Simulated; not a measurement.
System: CH (charge +1, singlet). 
Geometry from a B3LYP-D3(BJ)/def2-TZVP optimisation:
```
C
H 1 1.1375
```
Charge +1, spin multiplicity 1.

Basis-set convergence of Hartree-Fock and CCSD(T) correlation energies (hartree) with the program. Frozen core in correlated methods unless marked; unrestricted references for open shells; no spin-orbit coupling. Non-relativistic.

```
basis        functions      E(HF)  E(corr, CCSD(T))
-----------  ---------  ---------  ----------------
aug-cc-pVDZ         32  -37.90129          -0.10253
aug-cc-pVTZ         69  -37.90757          -0.11695
aug-cc-pVQZ        126  -37.90929          -0.12103
```

Q: Extrapolate the correlation energy of the two largest sets (X = 3 and 4) as X^-3.

A: E(corr) = (64·(-0.12103) - 27·(-0.11695))/37 = -0.1240 Eh, an estimate of the basis-set limit. The largest set recovers 97.6 % of it.
